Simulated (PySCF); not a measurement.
Caution: the restricted solution is unstable towards spin-unrestricted or complex orbitals, so a lower solution exists and this singlet may not be the ground state.  The multiplicity was assumed; other spin states weren't computed.

Delta-SCF ions had no search for a lower state. 

**C20, form 3 (charge 0, multiplicity 1)**

Computed with PySCF 2.14.0 with CAM-B3LYP-D3(BJ)/def2-SVP // PBE0-D3(BJ)/def2-SVP.

```
Quantity                                                 Result
--------------------------------------  -----------------------
HOMO                                                   -6.65 eV
dipole moment                                            0.00 D
LUMO                                                   -2.45 eV
HOMO–LUMO gap                                           4.20 eV
vertical ionisation energy (Delta-SCF)                  7.29 eV
vertical electron affinity (Delta-SCF)                  1.87 eV
total energy                                       -760.5119 Ha
cost                                    roughly 40 core-minutes
```

```xyz
20

C      0.0229    -2.0945    -0.0774
C      1.0624    -1.5438     0.7163
C     -1.2963    -1.5715     0.4940
C     -0.9665    -0.7393     1.5951
C      0.4668    -0.7324     1.7483
C      0.1976    -1.4730    -1.3427
C      1.9692    -0.6948    -0.0907
C      1.4275    -0.6521    -1.3807
C     -1.8298    -0.6691    -0.4645
C     -0.9369    -0.6206    -1.5949
C     -1.4275     0.6521     1.3807
C     -1.9692     0.6948     0.0907
C      0.9369     0.6206     1.5949
C     -0.1976     1.4730     1.3427
C      1.8298     0.6691     0.4644
C      0.9665     0.7393    -1.5951
C      1.2963     1.5715    -0.4940
C     -0.4669     0.7324    -1.7483
C     -1.0624     1.5438    -0.7163
C     -0.0230     2.0945     0.0774
```
